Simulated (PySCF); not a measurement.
Species: C3H9FN2.
Z-matrix (Å and degrees, PBE0-D3(BJ)/def2-SVP geometry), rows numbered from 1:
```
N 
C   1  1.4491
C   2  1.5334  1  109.93
N   3  1.4475  2  113.54  1    53.20
C   3  1.5110  2  111.50  1   177.70
F   5  1.3815  3  109.78  2   -62.03
H   1  1.0162  2  111.36  3  -166.04
H   1  1.0184  2  110.73  3    75.39
H   2  1.1023  1  108.72  3   117.60
H   2  1.1116  1  114.47  3  -123.48
H   3  1.1093  2  107.59  1   -66.65
H   4  1.0207  3  107.90  2    71.65
H   4  1.0212  3  107.01  2   -41.34
H   5  1.1032  3  111.34  2    57.76
H   5  1.1018  3  109.86  2   179.24
```

The closed-shell ground state was solved at several levels (PySCF, density fitting, gas phase, non-relativistic).

```json
{"level": "OPBE/pcSseg-1", "basis functions": "147", "total energy (Eh)": "-328.8804", "HOMO (eV)": "-5.20", "LUMO (eV)": "0.62", "gap (eV)": "5.82", "dipole (D)": "2.70"}
{"level": "B3LYP/pcSseg-1", "basis functions": "147", "total energy (Eh)": "-329.0438", "HOMO (eV)": "-6.49", "LUMO (eV)": "0.88", "gap (eV)": "7.37", "dipole (D)": "2.83"}
{"level": "BLYP/pcSseg-1", "basis functions": "147", "total energy (Eh)": "-328.9210", "HOMO (eV)": "-5.10", "LUMO (eV)": "0.35", "gap (eV)": "5.45", "dipole (D)": "2.71"}
{"level": "BP86/pcSseg-1", "basis functions": "147", "total energy (Eh)": "-329.0392", "HOMO (eV)": "-5.33", "LUMO (eV)": "0.47", "gap (eV)": "5.80", "dipole (D)": "2.75"}
{"level": "B97-2/pcSseg-1", "basis functions": "147", "total energy (Eh)": "-328.9242", "HOMO (eV)": "-6.48", "LUMO (eV)": "1.25", "gap (eV)": "7.73", "dipole (D)": "2.83"}
{"level": "HF/pcSseg-1", "basis functions": "147", "total energy (Eh)": "-327.1165", "HOMO (eV)": "-10.48", "LUMO (eV)": "4.14", "gap (eV)": "14.62", "dipole (D)": "3.07"}
```

Estimate the row for PBE/pcSseg-1, a basis of 147 functions; the other rows only guide the guess.

Total energy -328.6481 Eh, HOMO -5.22 eV, LUMO 0.37 eV, gap 5.59 eV, dipole 2.73 D.

Over all these levels, which gives the widest orbital gap and which the narrowest?

HF/pcSseg-1 (Hartree–Fock, all exact exchange) has the widest, 14.62 eV, and BLYP/pcSseg-1 (GGA) the narrowest, 5.45 eV. From the narrowest to the widest the HOMO moves by -5.38 eV and the LUMO by +3.79 eV.

In the pcSseg-1 basis, how does the gap go with the fixed share of exact exchange?

BLYP (0 %) 5.45 eV; PBE (0 %) 5.59 eV; BP86 (0 %) 5.80 eV; OPBE (0 %) 5.82 eV; B3LYP (20 %) 7.37 eV; B97-2 (21 %) 7.73 eV; HF (100 %) 14.62 eV. Each rise in the share widens the gap here.

How far do the dipole and the HOMO energy spread over the levels?

The dipole runs from 2.70 to 3.07 D (mean 2.80 D) and the HOMO from -10.48 to -5.10 eV.

One conformer stands for the species.

Wall times with 15 atoms in the input: HF/pcSseg-1 NMR shielding, 6 s; B3LYP/pcSseg-1 NMR shielding, 11 s; B97-2/pcSseg-1 NMR shielding, 16 s; BP86/pcSseg-1 NMR shielding, 20 s; BLYP/pcSseg-1 NMR shielding, 21 s; OPBE/pcSseg-1 NMR shielding, 21 s; PBE/pcSseg-1 NMR shielding, 21 s. They ran on one thread (processor not recorded). Each time covers all that its run computed.
